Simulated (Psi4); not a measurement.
# C3H6O2 (methyl acetate) at M06-L/6-31G(d) (spherical functions), part 2 of 2

Psi4 1.11. The steps go on from the part before.

### Step 3. The distorted shape

c3h6o2.xyz reads:

```xyz
11
C3H6O2
C     -1.866123     0.414695     0.066136
O     -1.070223    -0.747705    -0.138064
C      0.099877    -0.537205    -0.758964
C      0.859277    -1.817305    -0.923864
O      0.466977     0.546495    -1.124164
H     -0.908700     1.724200     1.172600
H     -2.118523     0.880595    -0.887464
H     -2.766223     0.073995     0.573036
H      1.051477    -2.263305     0.053736
H      1.798077    -1.619605    -1.434564
H      0.264277    -2.531805    -1.495664
```

c3h6o2.py reads:

```python
import psi4

psi4.set_memory('1600 MB')
psi4.set_num_threads(1)
psi4.set_output_file('psi4.out', False)

with open('c3h6o2.xyz') as f:
    atoms = ''.join(f.readlines()[2:])
mol = psi4.geometry('0 1\n' + atoms + 'symmetry c1')

psi4.set_options({
    'basis': '6-31G*',
    'puream': True,
    'e_convergence': 1e-09,
    'd_convergence': 1e-08,
    'scf_type': 'pk',
    'dft_radial_points': 99,
    'dft_spherical_points': 590,
})

E, wfn = psi4.gradient("M06-L", molecule=mol, return_wfn=True)
psi4.oeprop(wfn, "WIBERG_LOWDIN_INDICES", "MULLIKEN_CHARGES", "LOWDIN_CHARGES", title="M06-L")
print('gradient / Eh bohr^-1')
print(E.np.round(6))
print(f'energy = {wfn.energy():.10f} Eh')
for k, v in sorted(psi4.core.scalar_variables().items()):
    print(f'{k:45s} {v:18.10f}')
```

Run with:

```bash
$ python c3h6o2.py
```

psi4.out:

```text
Psi4 1.11 release

gradient() will perform analytic gradient computation.

   => Loading Basis Set <=

    Name: 6-31G*
    Role: ORBITAL
    Keyword: BASIS

         ---------------------------------------------------------
                                   SCF
                              RKS Reference
                        1 Threads,   1525 MiB Core
         ---------------------------------------------------------

  ==> Geometry <==

    Molecular point group: c1
    Full point group: C1

    Geometry (in Angstrom), charge = 0, multiplicity = 1:

       Center              X                  Y                   Z               Mass
    ------------   -----------------  -----------------  -----------------  -----------------
         C           -1.552318435344     0.823428007244     0.628338284169    12.000000000000
         O           -0.756418435344    -0.338971992756     0.424138284169    15.994914619570
         C            0.413681564656    -0.128471992756    -0.196761715831    12.000000000000
         C            1.173081564656    -1.408571992756    -0.361661715831    12.000000000000
         O            0.780781564656     0.955228007244    -0.561961715831    15.994914619570
         H           -0.594895435344     2.132933007244     1.734802284169     1.007825032230
         H           -1.804718435344     1.289328007244    -0.325261715831     1.007825032230
         H           -2.452418435344     0.482728007244     1.135238284169     1.007825032230
         H            1.365281564656    -1.854571992756     0.615938284169     1.007825032230
         H            2.111881564656    -1.210871992756    -0.872361715831     1.007825032230
         H            0.578081564656    -2.123071992756    -0.933461715831     1.007825032230

  Running in c1 symmetry.

  Rotational constants: A =      0.32822  B =      0.13816  C =      0.10300 [cm^-1]
  Rotational constants: A =   9839.91893  B =   4141.81017  C =   3087.91313 [MHz]
  Nuclear repulsion =  180.049590102337106

  Charge       = 0
  Multiplicity = 1
  Electrons    = 40
  Nalpha       = 20
  Nbeta        = 20

  ==> Algorithm <==

  SCF Algorithm Type is PK.
  DIIS enabled.
  MOM disabled.
  Fractional occupation disabled.
  Guess Type is SAD.
  Energy threshold   = 1.00e-09
  Density threshold  = 1.00e-08
  Integral threshold = 1.00e-12

  ==> Primary Basis <==

  Basis Set: 6-31G*
    Blend: 6-31G*
    Number of shells: 42
    Number of basis functions: 82
    Number of Cartesian functions: 87
    Spherical Harmonics?: true
    Max angular momentum: 2

  ==> DFT Potential <==

   => LibXC <=

    Version 7.1.2

   => Composite Functional: M06-L <=

    M06-L Meta-GGA XC Functional

    Deriv               =              1
    GGA                 =           TRUE
    Meta                =           TRUE

    Exchange Hybrid     =          FALSE
    MP2 Hybrid          =          FALSE

   => Exchange Functionals <=

    1.0000   XC_MGGA_X_M06_L

   => Correlation Functionals <=

    1.0000   XC_MGGA_C_M06_L

   => LibXC Density Thresholds  <==

    XC_MGGA_C_M06_L:  1.00E-12
    XC_MGGA_X_M06_L:  1.00E-15

   => Molecular Quadrature <=

    Radial Scheme          =       TREUTLER
    Pruning Scheme         =           NONE
    Nuclear Scheme         =       TREUTLER

    Blocking Scheme        =         OCTREE
    BS radius alpha        =              1
    Pruning alpha          =              1
    Radial Points          =             99
    Spherical Points       =            590
    Total Points           =         603615
    Total Blocks           =           4302
    Max Points             =            256
    Max Functions          =             81
    Weights Tolerance      =       1.00E-15

  ==> Integral Setup <==

  Using in-core PK algorithm.
   Calculation information:
      Number of atoms:                  11
      Number of AO shells:              42
      Number of primitives:             99
      Number of atomic orbitals:        87
      Number of basis functions:        82

      Integral cutoff                 1.00e-12
      Number of threads:                 1

  Performing in-core PK
  Using 11583812 doubles for integral storage.
  We computed 380676 shell quartets total.
  Whereas there are 408156 unique shell quartets.

  ==> DiskJK: Disk-Based J/K Matrices <==

    J tasked:                  Yes
    K tasked:                   No
    wK tasked:                  No
    Memory [MiB]:              344
    Schwarz Cutoff:          1E-12

  Cached 25.0% of DFT collocation blocks in 0.714 [GiB].

  Minimum eigenvalue in the overlap matrix is 5.4374061587E-03.
  Reciprocal condition number of the overlap matrix is 1.1484632384E-03.
    Using symmetric orthogonalization.

  ==> Pre-Iterations <==

  SCF Guess: Superposition of Atomic Densities via on-the-fly atomic UHF (no occupation information).

   -------------------------
    Irrep   Nso     Nmo
   -------------------------
     A         82      82
   -------------------------
    Total      82      82
   -------------------------

  ==> Iterations <==

                        Total Energy        Delta E     RMS |[F,P]|

   @RKS iter SAD:  -267.52944970738986   -2.67529e+02   0.00000e+00
   @RKS iter   1:  -267.88025655975412   -3.50807e-01   1.00090e-02 DIIS/ADIIS
   @RKS iter   2:  -267.43680760978901    4.43449e-01   1.44744e-02 DIIS/ADIIS
   @RKS iter   3:  -268.19867823755294   -7.61871e-01   2.93295e-03 DIIS/ADIIS
   @RKS iter   4:  -268.21939054002064   -2.07123e-02   1.33310e-03 DIIS/ADIIS
   @RKS iter   5:  -268.22050518678475   -1.11465e-03   1.02118e-03 DIIS/ADIIS
   @RKS iter   6:  -268.22528081306655   -4.77563e-03   9.57202e-05 DIIS
   @RKS iter   7:  -268.22530787696468   -2.70639e-05   5.04432e-05 DIIS
   @RKS iter   8:  -268.22531297990554   -5.10294e-06   2.15246e-05 DIIS
   @RKS iter   9:  -268.22531531144915   -2.33154e-06   5.73387e-06 DIIS
   @RKS iter  10:  -268.22531550397895   -1.92530e-07   9.96553e-07 DIIS
   @RKS iter  11:  -268.22531550723039   -3.25144e-09   3.17232e-07 DIIS
   @RKS iter  12:  -268.22531550759436   -3.63968e-10   3.16221e-08 DIIS
   @RKS iter  13:  -268.22531550759879   -4.43379e-12   8.56672e-09 DIIS
  Energy and wave function converged.

  ==> Post-Iterations <==

   Electrons on quadrature grid:
      Ntotal   =   39.9999995230 ; deviation = -4.770e-07

    Orbital Energies [Eh]
    ---------------------

    Doubly Occupied:

       1A    -19.046082     2A    -18.972704     3A    -10.186466
       4A    -10.156219     5A    -10.068286     6A     -1.090043
       7A     -0.995754     8A     -0.738864     9A     -0.662882
      10A     -0.528302    11A     -0.466860    12A     -0.448296
      13A     -0.444448    14A     -0.392990    15A     -0.376449
      16A     -0.370510    17A     -0.336403    18A     -0.303426
      19A     -0.249647    20A     -0.237948

    Virtual:

      21A     -0.088362    22A     -0.009520    23A      0.101724
      24A      0.116349    25A      0.126446    26A      0.145872
      27A      0.156049    28A      0.164632    29A      0.215548
      30A      0.283141    31A      0.345801    32A      0.505775
      33A      0.529636    34A      0.554173    35A      0.569331
      36A      0.595289    37A      0.614618    38A      0.642048
      39A      0.647704    40A      0.688171    41A      0.772357
      42A      0.780642    43A      0.825155    44A      0.837180
      45A      0.859552    46A      0.873332    47A      0.905516
      48A      0.914172    49A      0.959147    50A      0.980386
[... 7 lines of this table left out ...]
      72A      2.156058    73A      2.268016    74A      2.293945
      75A      2.403378    76A      2.463417    77A      2.621458
      78A      2.702825    79A      2.759729    80A      2.986405
      81A      3.036071    82A      3.173000

    Final Occupation by Irrep:
              A
    DOCC [    20 ]
    NA   [    20 ]
    NB   [    20 ]

  @RKS Final Energy:  -268.22531550759879

   => Energetics <=

    Nuclear Repulsion Energy =            180.0495901023371061
    One-Electron Energy =                -721.2898198564467975
    Two-Electron Energy =                 308.5553519871148751
    DFT Exchange-Correlation Energy =     -35.5404377406039771
    Empirical Dispersion Energy =           0.0000000000000000
    VV10 Nonlocal Energy =                  0.0000000000000000
    Total Energy =                       -268.2253155075987934

Computation Completed

Properties will be evaluated at   0.000000,   0.000000,   0.000000 [a0]

Properties computed using the SCF density matrix

 Multipole Moments:

 ------------------------------------------------------------------------------------
     Multipole            Electronic (a.u.)      Nuclear  (a.u.)        Total (a.u.)
 ------------------------------------------------------------------------------------

 L = 1.  Multiply by 2.5417464519 to convert [e a0] to [Debye]
 Dipole X            :          0.3124498           -0.7468470           -0.4343972
 Dipole Y            :          0.3606491           -1.2003062           -0.8396571
 Dipole Z            :         -1.2869122            1.2695093           -0.0174030
 Magnitude           :                                                    0.9455305

 ------------------------------------------------------------------------------------

	total time  =         62 seconds =       1.03 minutes

         ------------------------------------------------------------
                                   SCF GRAD
         ------------------------------------------------------------

  ==> Geometry <==

    Molecular point group: c1
    Full point group: C1

    Geometry (in Angstrom), charge = 0, multiplicity = 1:

       Center              X                  Y                   Z               Mass
    ------------   -----------------  -----------------  -----------------  -----------------
         C           -1.552318435344     0.823428007244     0.628338284169    12.000000000000
         O           -0.756418435344    -0.338971992756     0.424138284169    15.994914619570
         C            0.413681564656    -0.128471992756    -0.196761715831    12.000000000000
         C            1.173081564656    -1.408571992756    -0.361661715831    12.000000000000
         O            0.780781564656     0.955228007244    -0.561961715831    15.994914619570
         H           -0.594895435344     2.132933007244     1.734802284169     1.007825032230
         H           -1.804718435344     1.289328007244    -0.325261715831     1.007825032230
         H           -2.452418435344     0.482728007244     1.135238284169     1.007825032230
         H            1.365281564656    -1.854571992756     0.615938284169     1.007825032230
         H            2.111881564656    -1.210871992756    -0.872361715831     1.007825032230
         H            0.578081564656    -2.123071992756    -0.933461715831     1.007825032230

  Nuclear repulsion =  180.049590102337106

  ==> Basis Set <==

  Basis Set: 6-31G*
    Blend: 6-31G*
    Number of shells: 42
    Number of basis functions: 82
    Number of Cartesian functions: 87
    Spherical Harmonics?: true
    Max angular momentum: 2

  ==> DirectJKGrad: Integral-Direct SCF Gradients <==

    Gradient:                    1
    J tasked:                  Yes
    K tasked:                   No
    wK tasked:                  No
    Integrals threads:           1
    Schwarz Cutoff:          1E-12

  ==> DFT Potential <==

   => LibXC <=

    Version 7.1.2

   => Composite Functional: M06-L <=

    M06-L Meta-GGA XC Functional

    Deriv               =              1
    GGA                 =           TRUE
    Meta                =           TRUE

    Exchange Hybrid     =          FALSE
    MP2 Hybrid          =          FALSE

   => Exchange Functionals <=

    1.0000   XC_MGGA_X_M06_L

   => Correlation Functionals <=

    1.0000   XC_MGGA_C_M06_L

   => LibXC Density Thresholds  <==

    XC_MGGA_C_M06_L:  1.00E-12
    XC_MGGA_X_M06_L:  1.00E-15

   => Molecular Quadrature <=

    Radial Scheme          =       TREUTLER
    Pruning Scheme         =           NONE
    Nuclear Scheme         =       TREUTLER

    Blocking Scheme        =         OCTREE
    BS radius alpha        =              1
    Pruning alpha          =              1
    Radial Points          =             99
    Spherical Points       =            590
    Total Points           =         603615
    Total Blocks           =           4302
    Max Points             =            256
    Max Functions          =             81
    Weights Tolerance      =       1.00E-15

  -Total Gradient:
     Atom            X                  Y                   Z
    ------   -----------------  -----------------  -----------------
       1       -0.029933245061    -0.009070086518    -0.021113433625
       2        0.026427643339    -0.018547501112    -0.018402818164
       3       -0.016473087827     0.004107198086     0.009418770002
       4        0.003693766991    -0.001772767526    -0.002055252852
       5       -0.004045258873    -0.010926958355     0.004653056306
       6        0.035760933401     0.046056440654     0.039767644866
       7       -0.009566096461    -0.011065242865    -0.002751622164
       8       -0.003349448407    -0.003602497889    -0.010094196629
       9       -0.000928795317     0.002150557845    -0.001450943468
      10       -0.001888081265     0.000022081834     0.001051657933
      11        0.000318150199     0.002638278325     0.000996091003

	total time  =         10 seconds =       0.17 minutes

Properties will be evaluated at   0.000000,   0.000000,   0.000000 [a0]

Properties computed using the M06-L density matrix

  Mulliken Charges: (a.u.)
   Center  Symbol    Alpha    Beta     Spin     Total
       1     C     3.06101  3.06101  0.00000 -0.12201
       2     O     4.23155  4.23155  0.00000 -0.46309
       3     C     2.65039  2.65039  0.00000  0.69921
       4     C     3.32744  3.32744  0.00000 -0.65488
       5     O     4.23601  4.23601  0.00000 -0.47202
       6     H     0.51756  0.51756  0.00000 -0.03512
       7     H     0.39948  0.39948  0.00000  0.20105
       8     H     0.40282  0.40282  0.00000  0.19435
       9     H     0.39127  0.39127  0.00000  0.21747
      10     H     0.38908  0.38908  0.00000  0.22184
      11     H     0.39340  0.39340  0.00000  0.21321

   Total alpha = 20.00000, Total beta = 20.00000, Total charge = -0.00000

  Lowdin Charges: (a.u.)
   Center  Symbol    Alpha    Beta     Spin     Total
       1     C     3.06386  3.06386  0.00000 -0.12771
       2     O     4.07082  4.07082  0.00000 -0.14165
       3     C     2.92376  2.92376  0.00000  0.15247
       4     C     3.20374  3.20374  0.00000 -0.40748
       5     O     4.10819  4.10819  0.00000 -0.21639
       6     H     0.50865  0.50865  0.00000 -0.01730
       7     H     0.43031  0.43031  0.00000  0.13938
       8     H     0.43098  0.43098  0.00000  0.13805
       9     H     0.41903  0.41903  0.00000  0.16194
      10     H     0.42066  0.42066  0.00000  0.15868
      11     H     0.42000  0.42000  0.00000  0.16000

  Total alpha = 20.00000, Total beta = 20.00000, Total charge = -0.00000

  Wiberg Bond Indices using Orthogonal Lowdin Orbitals:

  Irrep: 1 Size: 11 x 11

                 1                   2                   3                   4                   5

    1     0.00000000000000     1.18666850807445     0.06847169033128     0.01908195479436     0.03754174614503
    2     1.18666850807445     0.00000000000000     1.33454433737812     0.06682729942772     0.18840732422752
    3     0.06847169033128     1.33454433737812     0.00000000000000     1.08429777282372     2.23870761637913
    4     0.01908195479436     0.06682729942772     1.08429777282372     0.00000000000000     0.08962197670259
    5     0.03754174614503     0.18840732422752     2.23870761637913     0.08962197670259     0.00000000000000
    6     0.86408959826275     0.08505911416809     0.01614483804899     0.00090776306724     0.01857186857863
    7     0.94317090941630     0.02949553619158     0.00815600607898     0.00058649558950     0.00627214667715
    8     0.94898925458898     0.02755459235248     0.00980854587968     0.00055858385782     0.00263097443093
    9     0.00038678400945     0.00456769547957     0.03157059828673     0.92228706342661     0.01821449176270
   10     0.00198237709885     0.00878944468868     0.02962501584462     0.93377017768615     0.00626085712014
   11     0.00036748109624     0.00419221768178     0.03198611929680     0.92286853302373     0.01817893069932

                 6                   7                   8                   9                  10

    1     0.86408959826275     0.94317090941630     0.94898925458898     0.00038678400945     0.00198237709885
    2     0.08505911416809     0.02949553619158     0.02755459235248     0.00456769547957     0.00878944468868
    3     0.01614483804899     0.00815600607898     0.00980854587968     0.03157059828673     0.02962501584462
    4     0.00090776306724     0.00058649558950     0.00055858385782     0.92228706342661     0.93377017768615
    5     0.01857186857863     0.00627214667715     0.00263097443093     0.01821449176270     0.00626085712014
    6     0.00000000000000     0.00944356018412     0.00819918540693     0.00050784349038     0.00009341826769
    7     0.00944356018412     0.00000000000000     0.00954875029343     0.00014847066516     0.00011907487116
    8     0.00819918540693     0.00954875029343     0.00000000000000     0.00000712069286     0.00028224313917
    9     0.00050784349038     0.00014847066516     0.00000712069286     0.00000000000000     0.00782191255057
   10     0.00009341826769     0.00011907487116     0.00028224313917     0.00782191255057     0.00000000000000
   11     0.00059888280801     0.00007949732284     0.00003311061038     0.00753072414881     0.00777858131171

                11

    1     0.00036748109624
    2     0.00419221768178
    3     0.03198611929680
    4     0.92286853302373
    5     0.01817893069932
    6     0.00059888280801
    7     0.00007949732284
    8     0.00003311061038
    9     0.00753072414881
   10     0.00777858131171
   11     0.00000000000000

  Atomic Valences:

 #  #
 Irrep: 1
      1:    4.070750303817698
      2:    2.936106069669997
      3:    4.853312540348053
      4:    4.040807620399431
      5:    2.624407932723156
      6:    1.003616072282832
      7:    1.007020447290229
      8:    1.007612361252649
      9:    0.993042704512845
     10:    0.996523102578748
     11:    0.993614077999610
```

The script printed:

```text
gradient / Eh bohr^-1
[[-2.9933e-02 -9.0700e-03 -2.1113e-02]
 [ 2.6428e-02 -1.8548e-02 -1.8403e-02]
 [-1.6473e-02  4.1070e-03  9.4190e-03]
 [ 3.6940e-03 -1.7730e-03 -2.0550e-03]
 [-4.0450e-03 -1.0927e-02  4.6530e-03]
 [ 3.5761e-02  4.6056e-02  3.9768e-02]
 [-9.5660e-03 -1.1065e-02 -2.7520e-03]
 [-3.3490e-03 -3.6020e-03 -1.0094e-02]
 [-9.2900e-04  2.1510e-03 -1.4510e-03]
 [-1.8880e-03  2.2000e-05  1.0520e-03]
 [ 3.1800e-04  2.6380e-03  9.9600e-04]]
energy = -268.2253155076 Eh
CURRENT ENERGY                                   -268.2253155076
CURRENT REFERENCE ENERGY                         -268.2253155076
DD SOLVATION ENERGY                                 0.0000000000
DFT FUNCTIONAL TOTAL ENERGY                      -268.2253155076
DFT TOTAL ENERGY                                 -268.2253155076
DFT VV10 ENERGY                                     0.0000000000
DFT XC ENERGY                                     -35.5404377406
GRID ELECTRONS ALPHA                               19.9999997615
GRID ELECTRONS BETA                                19.9999997615
GRID ELECTRONS TOTAL                               39.9999995230
NUCLEAR REPULSION ENERGY                          180.0495901023
ONE-ELECTRON ENERGY                              -721.2898198564
PCM POLARIZATION ENERGY                             0.0000000000
PE ENERGY                                           0.0000000000
SCF ITERATION ENERGY                             -268.2253155076
SCF ITERATIONS                                     13.0000000000
SCF TOTAL ENERGY                                 -268.2253155076
TWO-ELECTRON ENERGY                               308.5553519871
XC GRID RADIAL POINTS                              99.0000000000
XC GRID SPHERICAL POINTS                          590.0000000000
XC GRID TOTAL POINTS                           603615.0000000000
```

It took 73 s on 1 thread of Intel Xeon Platinum 8259CL at 2.50GHz (Skylake/Cascade Lake), shared host; peak memory 1.1 GiB.

### Step 4. What came out

This closing draws on all 2 parts.

Level: M06-L/6-31G* (spherical functions).

| quantity | value |
| --- | --- |
| first shape: total energy | -268.34870 Eh |
| first shape: dipole moment | 1.79 D |
| first shape: HOMO energy | -6.31 eV |
| first shape: LUMO energy | -0.14 eV |
| first shape: HOMO–LUMO gap | 6.17 eV |
| first shape: largest force on an atom | 0.975 eV/Å |
| distorted shape: total energy | -268.22532 Eh |
| distorted shape: dipole moment | 2.40 D |
| distorted shape: HOMO energy | -6.47 eV |
| distorted shape: LUMO energy | -2.40 eV |
| distorted shape: HOMO–LUMO gap | 4.07 eV |
| distorted shape: largest force on an atom | 3.629 eV/Å |
| energy change with the C1–H6 bond stretched from 1.091 to 1.964 Å | 3.357 eV |

In words: With the C1–H6 bond stretched from 1.091 to 1.964 Å the energy rises by 3.36 eV (77 kcal/mol). The first shape isn't relaxed at this level, so the change isn't measured from a minimum. A restricted reference can't describe the breaking bond well at this length. The largest force (first shape) is 0.98 eV/Å: the shape isn't a stationary point for this species at this level. Mulliken charges (distorted shape) run from -0.65 on C4 to +0.70 on C3; they depend strongly on the basis.
